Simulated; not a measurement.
We consider rock-salt CaTe, described by r²SCAN (PAW).

Numerical settings: plane-wave cutoff 560 eV, 10×10×10 k mesh, Fermi–Dirac smearing 0.01 eV, scalar-relativistic PAW data made under PBE.

Properties against volume:

```tsv
V (Å³/atom)	P (GPa)	direct gap at Γ (eV)	smallest gap on the k mesh (eV)
30.513	2.81	3.368	1.779
31.162	1.78	3.393	1.843
31.812	0.84	3.415	1.903
32.461	0.00	3.433	1.959
33.110	-0.76	3.448	2.011
33.759	-1.45	3.461	2.060
34.409	-2.07	3.472	2.105
```

The fundamental gap (1.96 eV at the equilibrium volume, with added k points) lies elsewhere than Γ–Γ.

Spin–orbit coupling is not included; with these elements it can move the gap by several tenths of an eV or more.
